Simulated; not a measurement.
**C3H6F: rigid scan of one bond length from a Python script**

A script is to give a rigid scan of one bond length; the system is C3H6F. SMILES: CC[CH]F.

Computed with an electronic-structure code through its Python package. Level of theory: MP2/6-31G*.

## 1. The system

Bond lengths: C1–C2 1.461 Å, C2–C3 1.462 Å, C3–F4 1.355 Å, C1–H5 1.114 Å, C1–H6 1.151 Å, C1–H7 1.124 Å, C2–H8 1.055 Å, C2–H9 1.142 Å, C3–H10 1.124 Å. Angles (14 of 15 angles, heavy atoms first): C1–C2–C3 110.5°, C2–C3–F4 127.6°, C1–C2–H8 111.3°, C1–C2–H9 110.4°, C3–C2–H8 108.0°, C3–C2–H9 109.9°, C2–C1–H5 115.2°, C2–C1–H6 111.5°, C2–C1–H7 113.4°, C2–C3–H10 123.8°, F4–C3–H10 108.2°, H8–C2–H9 106.6°, H5–C1–H6 105.0°, H5–C1–H7 107.1°.

No structure file is read: the coordinates are typed or built in the script.

## 2. Script

Input file run_scan.py:

```python
"""Potential curve of C3H6F along one bond."""

import logging
import sys

import dft as az
import matplotlib.pyplot as plt
import numpy as np

logging.basicConfig(stream=sys.stdout, format="%(levelname)s %(message)s")
log = logging.getLogger("dft_job")
log.setLevel(logging.INFO)

GEOMETRY = """
C    -0.81700    0.63330   -0.35830
C    -0.05770   -0.16940    0.59690
C     1.15890   -0.69080   -0.02490
F     1.45670   -0.74020   -1.34590
H    -1.17530    0.08580   -1.25950
H    -1.76730    1.07230    0.12080
H    -0.26100    1.54040   -0.72180
H    -0.62340   -0.98980    0.94260
H     0.21060    0.45300    1.51650
H     1.95850   -1.24570    0.53650
"""

molecule = az.Crystal.molecule()
for line in GEOMETRY.strip().splitlines():
    symbol, *xyz = line.split()
    molecule = molecule.atom(symbol, [float(v) for v in xyz])

symbols = [site.symbol for site in molecule.cartesian_sites]
start = np.array([site.position_ang for site in molecule.cartesian_sites])
axis = (start[3] - start[2]) / np.linalg.norm(start[3] - start[2])
moving = [3]
lengths, energies = [1.192, 1.247, 1.301, 1.355, 1.409, 1.463, 1.518, 1.599], []
for length in lengths:
    xyz = start.copy()
    xyz[moving] += (length - np.linalg.norm(start[3] - start[2])) * axis
    point = az.Crystal.molecule()
    for symbol, place in zip(symbols, xyz):
        point = point.atom(symbol, place.tolist())
    job = (
        point.calculation()
        .basis(gaussian="6-31G*")
        .correlation("mp2")
        .spin("collinear", total=1)
        .accuracy("medium")
    )
    r = job.run(threads=1).report
    energies.append(r["free_energy_ev"])
    log.info(f"r = {length:6.3f} A  E = {energies[-1]:.5f} eV  <S^2> = {abs(r['mean_field']['state']['spin_squared']):.3f}")

# quartic fit about the minimum
fit = np.polynomial.Polynomial.fit(lengths, np.array(energies) - min(energies), 4).convert()
roots = [r.real for r in fit.deriv().roots() if abs(r.imag) < 1e-9 and fit.deriv(2)(r.real) > 0]
r_e = min(roots, key=lambda r: abs(r - lengths[int(np.argmin(energies))]))
log.info(f"minimum of the fit at {r_e:.4f} A, force constant {fit.deriv(2)(r_e):.2f} eV/A^2")
plt.figure(figsize=(4.5, 3))
plt.plot(lengths, np.array(energies) - min(energies), "o-")
plt.xlabel("bond length (A)")
plt.ylabel("E - E(min) (eV)")
plt.tight_layout()
plt.savefig("scan.png", dpi=100)
```

## 3. The run

Command:

```bash
$ python run_scan.py
```

What it wrote:

```text
INFO r =  1.192 A  E = -5904.07612 eV  <S^2> = 0.764
INFO r =  1.247 A  E = -5904.57198 eV  <S^2> = 0.764
INFO r =  1.301 A  E = -5904.82069 eV  <S^2> = 0.765
INFO r =  1.355 A  E = -5904.89787 eV  <S^2> = 0.765
INFO r =  1.409 A  E = -5904.85067 eV  <S^2> = 0.766
INFO r =  1.463 A  E = -5904.71390 eV  <S^2> = 0.767
INFO r =  1.518 A  E = -5904.50884 eV  <S^2> = 0.769
INFO r =  1.599 A  E = -5904.12324 eV  <S^2> = 0.776
INFO minimum of the fit at 1.3582 A, force constant 41.90 eV/A^2
```

Run time: 8.4 s. Hardware: 1 thread of Arm Neoverse V1, shared host; peak memory 0.24 GiB.

## 4. The runs side by side

From the records of these 8 runs:

```csv
run,distance (Å),energy from run 4 (eV),<S²>,iterations in all,CPU time (s)
1,1.19,0.8217,0.76,12,0.88
2,1.25,0.3259,0.76,12,0.87
3,1.30,0.0772,0.76,12,0.87
4,1.35,0.0000,0.77,12,0.86
5,1.41,0.0472,0.77,12,0.86
6,1.46,0.1840,0.77,12,0.88
7,1.52,0.3890,0.77,14,0.94
8,1.60,0.7746,0.78,14,0.93
```

## 5. What came out

| quantity | value |
| --- | --- |
| bond length at the fit's minimum | 1.3582 Å |
| runs compared | 8 |
| range of energy | 0.822 eV |
| lowest point, distance (Å) | 1.35 |

**Reading.** The curve has its lowest point inside the range, at 1.35. The ends stand 0.822 and 0.775 eV above it. The rest of the molecule is held rigid at a force-field or estimated start geometry, and the basis set is modest; single-reference methods fail as a bond breaks. The species is open-shell (spin multiplicity 2).
